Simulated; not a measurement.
# H6OSi: reaction (ligand exchange), part 3 of 4

How high is the barrier for the reaction (ligand exchange)? Relax the two ends, then run a nudged elastic band between them. Meant to form: Si1–H7, H8–O2; to break: Si1–O2, H8–H7. The start is a guess near the saddle point, from which both ends are pulled out.

RKS r2SCAN/def2-SVP.

## Step 10: Vibrations at the top

The geometry is the highest inner image of the first converged band.

Input file input.yaml:

```yaml
crystal:
  periodic: [false, false, false]
  atoms:
    - { symbol: Si, position_ang: [0.067359, -0.107279, 0.000836] }
    - { symbol: O, position_ang: [0.118608, -0.241031, 1.903301] }
    - { symbol: H, position_ang: [-0.714225, -0.274256, 2.406658] }
    - { symbol: H, position_ang: [1.257082, 0.469394, -0.688315] }
    - { symbol: H, position_ang: [-0.851527, 1.086997, 0.167456] }
    - { symbol: H, position_ang: [-0.760983, -1.018504, -0.848591] }
    - { symbol: H, position_ang: [0.994224, -1.503146, 0.493702] }
    - { symbol: H, position_ang: [0.619862, -1.181573, 1.532852] }
basis:
  gaussian: { orbitals: def2-SVP }
hamiltonian:
  xc: r2scan
phonons: {}
```

On the command line:

```
dft run input.yaml --threads 1 --pin off --max-ram 2048MiB --backend cpu --events-out ev --progress --plain --runs-dir out
```

What it wrote (excerpt; [...] marks lines left out):

```text
Warning: RAYON_NUM_THREADS=1 ignored (pool sized by the plan → 1); use --threads N
[...]
Functional definition: r2SCAN
[...]
687 factors; their error is unknown
[...]
mean field -10014.28812508 eV, -368.0183006682 hartree, gradient 1.0e-5 eV, S^2 0.000000; 0 other end points of the search recorded, 0 dependent functions left out
[...]
reference -10014.28813367 eV, -368.0183009841 hartree; 14, 14 occupied and 48, 48 virtual orbitals, 687 factors
[...]
687 factors; their error is unknown
[...]
WARN: phonons: modes at or below zero, which the zero-point energy, F, S and C_V leave out: 1, the lowest at -1146.69 cm⁻¹. A minimum has none, and a first-order saddle one
[...]
Atom 4 at    -0.851527     1.086997     0.167456 Å, force     0.001266    -0.003095     0.003360 eV/Å
Atom 5 at    -0.760983    -1.018504    -0.848591 Å, force    -0.003357     0.000406     0.000395 eV/Å
Atom 6 at     0.994224    -1.503146     0.493702 Å, force    -0.005202    -0.004562    -0.002987 eV/Å
Atom 7 at     0.619862    -1.181573     1.532852 Å, force    -0.001685     0.006273    -0.005620 eV/Å
Dipole moment:    -0.259792    -0.109929     0.428779 e Å
Vibrations: -1146.69 182.79 362.95 541.65 636.89 829.98 911.84 940.48 1001.30 1060.92 1087.51 1330.83 1668.21 2023.19 2094.30 2194.70 2228.47 3739.71 cm⁻¹, zero-point energy 1.415635 eV
```

It took 68 s on 1 thread of Arm Neoverse V1, shared host; peak memory 0.1 GiB.

Of 18 modes, 1 is imaginary by more than 30 cm⁻¹ (1147i cm⁻¹).

## Step 11: The band again, with other settings

crystal.atoms is end A as relaxed above, and neb.final_atoms is end B, turned to lie on A. With 5 inner images the band has 7 in all. The start path is listed, through a guess of the saddle.

Input file input.yaml:

```yaml
crystal:
  periodic: [false, false, false]
  atoms:
    - { symbol: Si, position_ang: [-0.310572, 0.484177, -0.165852] }
    - { symbol: O, position_ang: [0.08896, 0.063863, 1.401596] }
    - { symbol: H, position_ang: [-0.628538, -0.243341, 1.968179] }
    - { symbol: H, position_ang: [0.961063, 0.894822, -0.816366] }
    - { symbol: H, position_ang: [-1.281571, 1.622529, -0.204133] }
    - { symbol: H, position_ang: [-0.918536, -0.659606, -0.915462] }
    - { symbol: H, position_ang: [1.536159, -2.818522, 1.915846] }
    - { symbol: H, position_ang: [1.283435, -2.113321, 1.784092] }
basis:
  gaussian: { orbitals: def2-SVP }
hamiltonian:
  xc: r2scan
neb:
  order_check: false
  images: 5
  f_tol: 0.03
  max_iterations: 60
  max_displacement: 0.02
  optimiser: fire
  final_atoms:
    - { symbol: Si, position_ang: [0.31872905, 0.06071893, -0.42084397] }
    - { symbol: O, position_ang: [-0.58800426, -0.73735848, 2.34932789] }
    - { symbol: H, position_ang: [-0.64331253, -1.67253502, 2.11114075] }
    - { symbol: H, position_ang: [0.82143915, 0.40419218, -1.78833469] }
    - { symbol: H, position_ang: [0.27912802, 1.30682308, 0.39153884] }
    - { symbol: H, position_ang: [-1.03391898, -0.54593845, -0.56156217] }
    - { symbol: H, position_ang: [1.2735266, -0.92383377, 0.1701669] }
    - { symbol: H, position_ang: [0.30281294, -0.66146747, 2.71646643] }
  initial_path:
    images:
      - { positions_ang: [[-0.310572, 0.484177, -0.165852], [0.08896, 0.063863, 1.401596], [-0.628538, -0.243341, 1.968179], [0.961063, 0.894822, -0.816366], [-1.281571, 1.622529, -0.204133], [-0.918536, -0.659606, -0.915462], [1.536159, -2.818522, 1.915846], [1.283435, -2.113321, 1.784092]] }
      - { positions_ang: [[-0.22065851, 0.33996055, -0.0974141], [0.08025513, -0.00123151, 1.62057765], [-0.69248893, -0.31902391, 2.11615377], [1.0769907, 0.64269695, -0.71450947], [-1.11575266, 1.50161321, -0.23666262], [-0.85246441, -0.81045379, -0.78361388], [1.33808293, -2.33177133, 1.41698357], [1.11643576, -1.79118917, 1.64638506]] }
      - { positions_ang: [[-0.13074502, 0.1957441, -0.0289762], [0.07155026, -0.06632603, 1.83955931], [-0.75643986, -0.39470683, 2.26412854], [1.19291841, 0.3905719, -0.61265293], [-0.94993432, 1.38069743, -0.26919224], [-0.78639283, -0.96130157, -0.65176575], [1.14000686, -1.84502066, 0.91812115], [0.94943651, -1.46905733, 1.50867812]] }
      - { positions_ang: [[-0.04083154, 0.05152765, 0.0394617], [0.06284539, -0.13142054, 2.05854096], [-0.8203908, -0.47038974, 2.41210331], [1.30884611, 0.13844685, -0.5107964], [-0.78411598, 1.25978164, -0.30172186], [-0.72032124, -1.11214936, -0.51991763], [0.94193079, -1.35826999, 0.41925872], [0.78243727, -1.1469255, 1.37097119]] }
      - { positions_ang: [[0.07902199, 0.05459141, -0.11397352], [-0.15410449, -0.33339986, 2.15546994], [-0.76136471, -0.87110484, 2.31178246], [1.14637712, 0.22702862, -0.93664249], [-0.42970132, 1.27546212, -0.07063496], [-0.82485382, -0.92341239, -0.53379914], [1.05246273, -1.21345792, 0.33622812], [0.62256249, -0.98510615, 1.8194696]] }
      - { positions_ang: [[0.19887552, 0.05765517, -0.26740874], [-0.37105438, -0.53537917, 2.25239892], [-0.70233862, -1.27181993, 2.2114616], [0.98390813, 0.3156104, -1.36248859], [-0.07528665, 1.2911426, 0.16045194], [-0.9293864, -0.73467542, -0.54768065], [1.16299466, -1.06864584, 0.25319751], [0.46268772, -0.82328681, 2.26796801]] }
      - { positions_ang: [[0.31872905, 0.06071893, -0.42084397], [-0.58800426, -0.73735848, 2.34932789], [-0.64331253, -1.67253502, 2.11114075], [0.82143915, 0.40419218, -1.78833469], [0.27912802, 1.30682308, 0.39153884], [-1.03391898, -0.54593845, -0.56156217], [1.2735266, -0.92383377, 0.1701669], [0.30281294, -0.66146747, 2.71646643]] }
```

On the command line:

```
dft run input.yaml --threads 1 --pin off --max-ram 2048MiB --backend cpu --events-out ev --progress --plain --runs-dir out
```

What it wrote:

```text
Warning: RAYON_NUM_THREADS=1 ignored (pool sized by the plan → 1); use --threads N
[... 7 set-up lines as earlier in the session ...]
687 factors; their error is unknown
mean field evaluation 1: about -10012.3225 eV, gradient 4.8e1 eV
mean field evaluation 2: about -9999.2374 eV, gradient 9.4e1 eV
mean field evaluation 4: about -10016.3376 eV, gradient 1.3e0 eV
mean field evaluation 8: about -10016.3014 eV, gradient 1.7e-2 eV
mean field -10016.30136145 eV, -368.0922857403 hartree, gradient 2.4e-5 eV, S^2 0.000000; 0 other end points of the search recorded, 0 dependent functions left out
[... 4 lines left out ...]
mean field -10015.84796836 eV, -368.0756238515 hartree, gradient 1.2e-5 eV, S^2 0.000000; 0 other end points of the search recorded, 0 dependent functions left out
[... 2 lines left out ...]
NEB end point (image 0): max|allowed force component| = 2.246e-2 eV/Å (the criterion of neb.relax_end_points is 1.000e-2)
NEB end point (image 6): max|allowed force component| = 8.530e-3 eV/Å (the criterion of neb.relax_end_points is 1.000e-2)
[... 2 lines left out ...]
mean field -10015.64099313 eV, -368.0680176524 hartree, gradient 2.3e-5 eV, S^2 0.000000; 0 other end points of the search recorded, 0 dependent functions left out
[... 3 lines left out ...]
mean field -10015.20848211 eV, -368.0521231654 hartree, gradient 2.4e-5 eV, S^2 0.000000; 0 other end points of the search recorded, 0 dependent functions left out
[... 4 lines left out ...]
mean field -10013.65050922 eV, -367.9948687178 hartree, gradient 3.5e-5 eV, S^2 0.000000; 0 other end points of the search recorded, 0 dependent functions left out
[... 3 lines left out ...]
mean field -10012.64386898 eV, -367.9578753714 hartree, gradient 7.7e-6 eV, S^2 0.000000; 0 other end points of the search recorded, 0 dependent functions left out
[... 4 lines left out ...]
mean field -10013.55733698 eV, -367.9914447012 hartree, gradient 2.4e-5 eV, S^2 0.000000; 0 other end points of the search recorded, 0 dependent functions left out
[... from here on, the SCF cycles and remarks between the steps are left out, and one step in 2 is shown ...]
NEB iter   1: max|band force component| = 1.412e1 eV/Å  barrier→ = 3.6575 eV  barrier← = 3.2041 eV  Δτ_max = 0.0200 Å  (162 SCF iters)
NEB iter   2: max|band force component| = 9.227e0 eV/Å  barrier→ = 3.1813 eV  barrier← = 2.7279 eV  Δτ_max = 0.0200 Å  (133 SCF iters)
NEB iter   4: max|band force component| = 2.973e0 eV/Å  barrier→ = 2.4971 eV  barrier← = 2.0437 eV  Δτ_max = 0.0200 Å  (134 SCF iters)
NEB iter   6: max|band force component| = 1.851e0 eV/Å  barrier→ = 2.2158 eV  barrier← = 1.7624 eV  Δτ_max = 0.0200 Å  (135 SCF iters)
NEB iter   8: max|band force component| = 1.405e0 eV/Å  barrier→ = 1.9646 eV  barrier← = 1.5112 eV  Δτ_max = 0.0200 Å  (137 SCF iters)
NEB iter  10: max|band force component| = 1.029e0 eV/Å  barrier→ = 1.8268 eV  barrier← = 1.3734 eV  Δτ_max = 0.0200 Å  (129 SCF iters)
NEB iter  12: max|band force component| = 8.672e-1 eV/Å  barrier→ = 1.7546 eV  barrier← = 1.3012 eV  Δτ_max = 0.0200 Å  (129 SCF iters)
NEB iter  14: max|band force component| = 7.674e-1 eV/Å  barrier→ = 1.6971 eV  barrier← = 1.2437 eV  Δτ_max = 0.0200 Å  (130 SCF iters)
NEB iter  16: max|band force component| = 6.778e-1 eV/Å  barrier→ = 1.6473 eV  barrier← = 1.1939 eV  Δτ_max = 0.0200 Å  (130 SCF iters)
NEB iter  18: max|band force component| = 5.782e-1 eV/Å  barrier→ = 1.6018 eV  barrier← = 1.1484 eV  Δτ_max = 0.0194 Å  (123 SCF iters)
NEB iter  20: max|band force component| = 7.436e-1 eV/Å  barrier→ = 1.5430 eV  barrier← = 1.0896 eV  CI = image 4  Δτ_max = 0.0138 Å  (127 SCF iters)
NEB iter  22: max|band force component| = 9.084e-1 eV/Å  barrier→ = 1.6126 eV  barrier← = 1.1592 eV  CI = image 4  Δτ_max = 0.0134 Å  (123 SCF iters)
NEB iter  24: max|band force component| = 7.841e-1 eV/Å  barrier→ = 1.6873 eV  barrier← = 1.2339 eV  CI = image 4  Δτ_max = 0.0126 Å  (121 SCF iters)
NEB iter  26: max|band force component| = 7.952e-1 eV/Å  barrier→ = 1.7611 eV  barrier← = 1.3077 eV  CI = image 4  Δτ_max = 0.0116 Å  (121 SCF iters)
NEB iter  28: max|band force component| = 7.344e-1 eV/Å  barrier→ = 1.8278 eV  barrier← = 1.3744 eV  CI = image 4  Δτ_max = 0.0109 Å  (121 SCF iters)
NEB iter  30: max|band force component| = 6.787e-1 eV/Å  barrier→ = 1.8844 eV  barrier← = 1.4311 eV  CI = image 4  Δτ_max = 0.0101 Å  (121 SCF iters)
NEB iter  32: max|band force component| = 6.391e-1 eV/Å  barrier→ = 1.9303 eV  barrier← = 1.4769 eV  CI = image 4  Δτ_max = 0.0200 Å  (121 SCF iters)
NEB iter  34: max|band force component| = 5.475e-1 eV/Å  barrier→ = 1.9661 eV  barrier← = 1.5127 eV  CI = image 4  Δτ_max = 0.0166 Å  (112 SCF iters)
NEB iter  36: max|band force component| = 4.772e-1 eV/Å  barrier→ = 2.0005 eV  barrier← = 1.5471 eV  CI = image 4  Δτ_max = 0.0071 Å  (121 SCF iters)
NEB iter  38: max|band force component| = 4.103e-1 eV/Å  barrier→ = 2.0135 eV  barrier← = 1.5601 eV  CI = image 4  Δτ_max = 0.0195 Å  (120 SCF iters)
NEB iter  40: max|band force component| = 3.212e-1 eV/Å  barrier→ = 2.0307 eV  barrier← = 1.5773 eV  CI = image 4  Δτ_max = 0.0048 Å  (122 SCF iters)
NEB iter  42: max|band force component| = 2.890e-1 eV/Å  barrier→ = 2.0330 eV  barrier← = 1.5796 eV  CI = image 4  Δτ_max = 0.0142 Å  (119 SCF iters)
NEB iter  44: max|band force component| = 2.591e-1 eV/Å  barrier→ = 2.0348 eV  barrier← = 1.5814 eV  CI = image 4  Δτ_max = 0.0200 Å  (121 SCF iters)
NEB iter  46: max|band force component| = 2.347e-1 eV/Å  barrier→ = 2.0336 eV  barrier← = 1.5802 eV  CI = image 4  Δτ_max = 0.0077 Å  (95 SCF iters)
NEB iter  48: max|band force component| = 2.058e-1 eV/Å  barrier→ = 2.0314 eV  barrier← = 1.5780 eV  CI = image 4  Δτ_max = 0.0147 Å  (118 SCF iters)
NEB iter  50: max|band force component| = 1.817e-1 eV/Å  barrier→ = 2.0279 eV  barrier← = 1.5745 eV  CI = image 4  Δτ_max = 0.0199 Å  (121 SCF iters)
NEB iter  52: max|band force component| = 1.534e-1 eV/Å  barrier→ = 2.0243 eV  barrier← = 1.5709 eV  CI = image 4  Δτ_max = 0.0027 Å  (122 SCF iters)
NEB iter  54: max|band force component| = 1.364e-1 eV/Å  barrier→ = 2.0240 eV  barrier← = 1.5707 eV  CI = image 4  Δτ_max = 0.0078 Å  (102 SCF iters)
NEB iter  56: max|band force component| = 1.214e-1 eV/Å  barrier→ = 2.0234 eV  barrier← = 1.5700 eV  CI = image 4  Δτ_max = 0.0125 Å  (112 SCF iters)
NEB iter  58: max|band force component| = 1.054e-1 eV/Å  barrier→ = 2.0221 eV  barrier← = 1.5687 eV  CI = image 4  Δτ_max = 0.0180 Å  (122 SCF iters)
NEB iter  60: max|band force component| = 8.723e-2 eV/Å  barrier→ = 2.0196 eV  barrier← = 1.5662 eV  CI = image 4  Δτ_max = 0.0026 Å  (127 SCF iters)
[...]
this run last wrote the band of iteration 60 to <dir>
Error: NEB band did not converge after 60 iterations: max|band force component| = 8.72e-2 eV/Å (threshold 3.0e-2); raise `neb.max_iterations` in a new run, which can start from the last band evaluated (`neb.initial_path`, with `crystal.atoms` and `neb.final_atoms` set to its first and last images), add images, or start from endpoints closer to local minima. Where this run's directory can be resumed (`checkpoint.write`), a resume goes on for up to `neb.max_iterations` more; to start a new run from the last band, take its images' positions from the `neb_iteration` event of iteration 60 (`data.images[].positions_ang`), in the event stream of the run that computed that iteration (not this run's, if it was resumed behind it). With `checkpoint.write`, `steps/00-neb/state/checkpoint.json` in the run directory holds the last saved band, under `neb.evaluated.images[].positions_ang` (a band under a hybrid functional on support functions is neither saved nor resumed: `neb.initial_path` says where its path is): check the last entry of `neb.iterations` there, which is earlier than 60 if that iteration was not saved or its write failed. If the band's step has no `state` directory and holds `state.next`, a write was cut short, and the file is under `state.next` instead (behind a loss of power it can be under `state.prev`)
this run wrote the band of iteration 60 to <dir> as well, whether or not its events were kept: a new run's `neb.initial_path` can list its `images[].positions_ang`
a run's events are kept only if it was started with --events-out <file>, and are in that file
```

Run time: 11 min. Hardware: 1 thread of Arm Neoverse V1, shared host; peak memory 0.1 GiB.

## Step 12: What the band shows

The run ended unconverged after 60 band iterations. The table shows its last band, which is no minimum-energy path. Images 0 and 6 are the ends. Energies count from image 0; the path length is the program's own measure over all atoms.

```tsv
image	path (Å)	energy (eV)	Si1–H7 (Å)	H8–O2 (Å)	Si1–O2 (Å)	H8–H7 (Å)	band force (eV/Å)
0	0.000	0.0000	4.32	2.51	1.67	0.76	-
1	0.836	0.0133	3.73	2.35	1.67	0.76	0.027
2	1.674	0.0533	3.12	2.36	1.67	0.76	0.050
3	2.527	0.5525	2.34	1.80	1.70	0.78	0.087
4*	3.384	2.0196	1.74	1.12	1.92	1.15	0.083
5	4.867	0.6748	1.50	0.97	2.85	1.78	0.076
6	6.347	0.4534	1.49	0.97	3.02	2.74	-
```

The star marks the climbing image.

image, energy (eV) and a bar:
```
        0      0.000 
        1      0.013 
        2      0.053 #
        3      0.552 ########
        4      2.020 ##############################
        5      0.675 ##########
        6      0.453 #######
```

## Step 13: A trajectory let go at the top

It starts at the highest inner image of the first converged band: 200 steps of 0.5 fs at constant energy, with velocities drawn for 300 K.

Input file input.yaml:

```yaml
crystal:
  periodic: [false, false, false]
  atoms:
    - { symbol: Si, position_ang: [0.067359, -0.107279, 0.000836] }
    - { symbol: O, position_ang: [0.118608, -0.241031, 1.903301] }
    - { symbol: H, position_ang: [-0.714225, -0.274256, 2.406658] }
    - { symbol: H, position_ang: [1.257082, 0.469394, -0.688315] }
    - { symbol: H, position_ang: [-0.851527, 1.086997, 0.167456] }
    - { symbol: H, position_ang: [-0.760983, -1.018504, -0.848591] }
    - { symbol: H, position_ang: [0.994224, -1.503146, 0.493702] }
    - { symbol: H, position_ang: [0.619862, -1.181573, 1.532852] }
basis:
  gaussian: { orbitals: def2-SVP }
hamiltonian:
  xc: r2scan
md:
  timestep: 0.5
  n_steps: 200
  ensemble: nve
  temperature: 300.0
  initial_velocities: maxwell_boltzmann
  seed: 7171
```

On the command line:

```
dft run input.yaml --threads 1 --pin off --max-ram 2048MiB --backend cpu --events-out ev --progress --plain --runs-dir out
```

What it wrote (excerpt; [...] marks lines left out):

```text
Warning: RAYON_NUM_THREADS=1 ignored (pool sized by the plan → 1); use --threads N
[...]
[... 1 set-up line as earlier in the session ...]
[...]
687 factors; their error is unknown
[...]
mean field -10014.28812508 eV, -368.0183006682 hartree, gradient 1.0e-5 eV, S^2 0.000000; 0 other end points of the search recorded, 0 dependent functions left out
[...]
reference -10014.28813367 eV, -368.0183009841 hartree; 14, 14 occupied and 48, 48 virtual orbitals, 687 factors
[...]
md step    96: t =    48.00 fs  T =  2420.3 K  F+E_penalty+E_count = -10015.93280805 eV  E_kin = 1.877106 eV  conserved = -10014.05570198 eV  (27 SCF iters)
md step    97: t =    48.50 fs  T =  2399.0 K  F+E_penalty+E_count = -10015.91617006 eV  E_kin = 1.860578 eV  conserved = -10014.05559158 eV  (27 SCF iters)
md step    98: t =    49.00 fs  T =  2367.7 K  F+E_penalty+E_count = -10015.89155152 eV  E_kin = 1.836287 eV  conserved = -10014.05526489 eV  (27 SCF iters)
```

## Step 14: The log goes on: dynamics from the highest image of the converged band

The log, continued (excerpt; [...] marks lines left out):

```text
md step    99: t =    49.50 fs  T =  2333.0 K  F+E_penalty+E_count = -10015.86416448 eV  E_kin = 1.809375 eV  conserved = -10014.05478919 eV  (27 SCF iters)
[...]
md step   124: t =    62.00 fs  T =  2109.6 K  F+E_penalty+E_count = -10015.69094729 eV  E_kin = 1.636118 eV  conserved = -10014.05482946 eV  (27 SCF iters)
[...]
Atom 4 at    -0.490549     1.319526    -0.806316 Å, force     0.063722    -0.249391     0.995577 eV/Å
Atom 5 at    -0.817602    -1.021941    -0.461334 Å, force    -0.503428    -0.111865     0.188950 eV/Å
Atom 6 at     5.326712    -8.323087    -0.809594 Å, force     0.859789    -0.096100     0.460593 eV/Å
Atom 7 at     6.017991    -8.400448    -0.439331 Å, force    -0.859773     0.096090    -0.460609 eV/Å
Dipole moment:    -0.273137     0.186808     0.060814 e Å
```

Run time: 7.4 min. Hardware: 1 thread of Arm Neoverse V1, shared host; peak memory 0.11 GiB.

## Step 15: Frames and traces

One step in 15; energies are changes from step 0:

```tsv
time (fs)	T (K)	potential energy change (meV/atom)	total energy change (meV/atom)	Si1–H7 (Å)	H8–O2 (Å)
0.0	300	0.0	0.00	1.75	1.13
7.5	137	15.9	0.07	1.74	1.18
15.0	303	-0.2	0.11	1.86	1.27
22.5	1606	-126.7	-0.01	2.17	1.78
30.0	2626	-225.6	-0.10	2.84	2.53
37.5	1966	-161.4	0.08	3.62	3.37
45.0	2343	-198.1	-0.02	4.38	4.28
52.5	2260	-190.0	0.00	5.13	5.21
60.0	2090	-173.6	-0.01	5.90	6.12
67.5	2224	-186.5	0.03	6.68	7.00
75.0	2264	-190.3	0.01	7.48	7.85
82.5	2338	-197.5	-0.02	8.26	8.74
90.0	2091	-173.6	0.01	9.06	9.66
97.5	1924	-157.4	0.06	9.85	10.56
100.0	2183	-182.4	0.08	10.10	10.85
```

time (fs), T (K) and a bar:
```
      0.0        300 ##
      4.5        134 
      8.5        151 
     13.0        142 
     17.5        601 ######
     21.5       1367 ###############
     26.0       2284 ##########################
     30.5       2624 ##############################
     35.0       2151 ########################
     39.0       1958 ######################
     43.5       2198 #########################
     48.0       2420 ############################
     52.0       2276 ##########################
     56.5       2106 ########################
     61.0       2108 ########################
     65.0       2118 ########################
     69.5       2318 ##########################
     74.0       2268 ##########################
     78.5       2246 #########################
     82.5       2338 ###########################
     87.0       2374 ###########################
     91.5       1975 ######################
     95.5       1822 ####################
    100.0       2183 #########################
```

Bonds that form or break, judged by distance (formed within 1.15 times the sum of covalent radii and held on average over 12 fs, broken when stretched by half; pairs already stretched at the start don't count as bonds):

```tsv
time (fs)	bond	event
17.0	H7–H8	forms
```

The last frame stands with the bonds of end A.

## Step 16: A trajectory let go at the top

It starts at the highest inner image of the first converged band: 200 steps of 0.5 fs at constant energy, with velocities drawn for 100 K.

input.yaml, as its differences from that of step 13:

```diff
@@ -19,4 +19,4 @@
   ensemble: nve
-  temperature: 300.0
+  temperature: 100.0
   initial_velocities: maxwell_boltzmann
-  seed: 7171
+  seed: 7172
```

On the command line:

```
dft run input.yaml --threads 1 --pin off --max-ram 2048MiB --backend cpu --events-out ev --progress --plain --runs-dir out
```

What it wrote (excerpt; [...] marks lines left out):

```text
Warning: RAYON_NUM_THREADS=1 ignored (pool sized by the plan → 1); use --threads N
[...]
[... 1 set-up line as earlier in the session ...]
[...]
687 factors; their error is unknown
[...]
mean field -10014.28812508 eV, -368.0183006682 hartree, gradient 1.0e-5 eV, S^2 0.000000; 0 other end points of the search recorded, 0 dependent functions left out
[...]
reference -10014.28813367 eV, -368.0183009841 hartree; 14, 14 occupied and 48, 48 virtual orbitals, 687 factors
[...]
md step    96: t =    48.00 fs  T =  1832.5 K  F+E_penalty+E_count = -10015.63177362 eV  E_kin = 1.421228 eV  conserved = -10014.21054521 eV  (26 SCF iters)
md step    97: t =    48.50 fs  T =  1827.3 K  F+E_penalty+E_count = -10015.62760296 eV  E_kin = 1.417149 eV  conserved = -10014.21045399 eV  (26 SCF iters)
md step    98: t =    49.00 fs  T =  1823.0 K  F+E_penalty+E_count = -10015.62420315 eV  E_kin = 1.413836 eV  conserved = -10014.21036682 eV  (26 SCF iters)
```

[end of part 3 of 4]
